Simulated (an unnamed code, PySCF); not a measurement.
Dimer: CH4 (SMILES C) (first 5 atoms) with CH4 (SMILES C); geometry from B3LYP-D3(BJ)/def2-TZVP, rigid monomers moved along the line of their centres of mass till C1···C6 is 4.23 Å.
(charge 0, multiplicity 1):
```xyz
10

C      0.04221    -0.11212     0.06519
H     -0.06439    -1.09326     0.52546
H      0.07892    -0.21941    -1.01808
H     -0.80742     0.51079     0.34105
H      0.96165     0.35403     0.41628
C     -0.05486     0.14571     4.28528
H     -0.27111     1.10913     3.82603
H     -0.80611    -0.57921     3.97534
H      0.92926    -0.19426     3.96613
H     -0.07141     0.24664     5.36964
```

Interaction energies are E(AB) − E(A) − E(B) at the monomers' geometry in the complex; basis-set methods are counterpoise corrected. Rows marked so take none.

Frozen-core correlation. CBS: X⁻³ extrapolation of the correlation energy, Hartree–Fock from the larger set. Rows in 6-31G* carry no dispersion term and start afresh at each structure (6-31G* with six Cartesian d functions). MP2/6-31G* freezes PySCF's default core.

The values were computed with the unnamed code (Gaussian basis) for Hartree–Fock, density functionals and correlated methods; PySCF for 6-31G* rows, the dispersion terms. Values without a source in brackets are computed.

```
level                                                     interaction energy (meV)
--------------------------------------------------------  ------------------------
HF/aug-cc-pVDZ                                                                 2.9
PBE-D3(BJ)/def2-TZVPPD                                                       -21.6
r2SCAN/def2-TZVPPD                                                            -7.2
PBE0/def2-TZVPPD                                                              -4.6
M06-2X/6-31G* (no counterpoise)                                              -16.9
MP2/6-31G* (no counterpoise)                                                  -8.0
MP2/aug-cc-pVTZ                                                              -13.3
CCSD/aug-cc-pVDZ                                                               [?]
MP2/CBS(aug-cc-pVDZ, aug-cc-pVTZ) + ΔCCSD(T)/aug-cc-pVDZ                       [?]
```

Q: Complete the blanks.

A: 
- CCSD/aug-cc-pVDZ, interaction energy (meV): -11.3
- MP2/CBS(aug-cc-pVDZ, aug-cc-pVTZ) + ΔCCSD(T)/aug-cc-pVDZ, interaction energy (meV): -14.4

The unnamed code is a quantum-chemistry and plane-wave program.
